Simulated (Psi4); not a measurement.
Interaction energy of CH4 ··· C2H4 (SMILES C and C=C). Monomers: optimised at B3LYP-D3(BJ) (def2-TZVP), held rigid. Orientation: a random orientation, not optimised. R is the distance of the centres of mass, along which the second monomer moves.

Geometry at R = 4.40 Å (first 5 atoms: monomer A):
```
11

C      0.0000     0.0000     0.0000
H     -0.1138     0.8959    -0.6088
H      0.0493    -0.8748    -0.6470
H      0.9166     0.0718     0.5838
H     -0.8521    -0.0930     0.6720
C     -4.3475    -0.8841    -1.8880
C     -3.8975    -0.8643    -0.6424
H     -3.8276    -0.3736    -2.6897
H     -5.2544    -1.4115    -2.1579
H     -2.9906    -0.3369    -0.3725
H     -4.4173    -1.3748     0.1593
```

Calculation: SAPT0/jun-cc-pVDZ, frozen core in Psi4.

Components in kcal/mol:

| R / Å | electrostatics | exchange | induction | dispersion | total |
|---|---|---|---|---|---|
| 3.77 | -1.86 | 6.93 | -0.80 | -1.93 | 2.34 |
| 4.03 | -0.78 | 2.88 | -0.31 | -1.15 | 0.65 |
| 4.21 | -0.42 | 1.56 | -0.16 | -0.82 | 0.15 |
| 4.40 | -0.22 | 0.81 | -0.08 | -0.59 | -0.08 |
| 4.61 | -0.11 | 0.39 | -0.04 | -0.41 | -0.17 |
| 4.83 | -0.06 | 0.18 | -0.02 | -0.29 | -0.19 |
| 5.10 | -0.03 | 0.07 | -0.01 | -0.20 | -0.16 |
| 5.44 | -0.01 | 0.02 | 0.00 | -0.12 | -0.12 |
| 5.92 | 0.00 | 0.00 | 0.00 | -0.07 | -0.07 |
| 6.59 | 0.00 | 0.00 | 0.00 | -0.03 | -0.03 |
| 7.62 | 0.00 | 0.00 | 0.00 | -0.01 | -0.01 |
| 8.88 | 0.00 | 0.00 | 0.00 | 0.00 | -0.01 |
